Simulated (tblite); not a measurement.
H$_{2}$S, triplet, at the geometry of the source list (a higher spin typed on purpose: for a closed-shell molecule this is an excited state); GFN1-xTB run with tblite.

tblite was given this input:
```
$ tblite run mol.xyz --method gfn1 --charge 0 --spin 2 --grad --json tblite.json --no-restart

# file mol.xyz
3

S     -0.03610000     0.61230000    -0.00000000
H     -0.93710000    -0.36240000    -0.00000000
H      0.97320000    -0.24990000     0.00000000
```

Output, abridged:

```
xTB calculator
 | screened Coulomb repulsion
 | Coulomb electrostatics
 |  * isotropic Klopman-Ohno-Mataga-Nishimoto electrostatics
 |  * onsite third-order electrostatics
 | DFT-D3(BJ) dispersion correction

halogen bonding energy    0.0000000000000E+00 Eh
repulsion energy          2.0791784720706E-02 Eh
dispersion energy        -2.9625145259748E-04 Eh
number of electrons       8.0000000000000E+00 e
integral cutoff           1.9731147476801E+01 bohr

------------------------------------------------------------
  cycle        total energy    energy error   density error
------------------------------------------------------------
      1     -4.499653716457  -4.5201492E+00   2.4512607E-01
      2     -4.507304997404  -7.6512809E-03   1.4940169E-01
      3     -4.507331188017  -2.6190613E-05   4.8565188E-02
      4     -4.507349531617  -1.8343600E-05   4.4668104E-04
      5     -4.507349619422  -8.7804755E-08   7.3663655E-05
      6     -4.507349619526  -1.0453949E-10   1.8775097E-05
------------------------------------------------------------

electronic energy        -4.5278451527943E+00 Eh
total energy             -4.5073496195262E+00 Eh

Post processing:
 | Mayer-Wiberg bond orders

[Info] Tight-binding results written to 'tblite.txt'
[Info] JSON dump of results written to 'tblite.json'
```
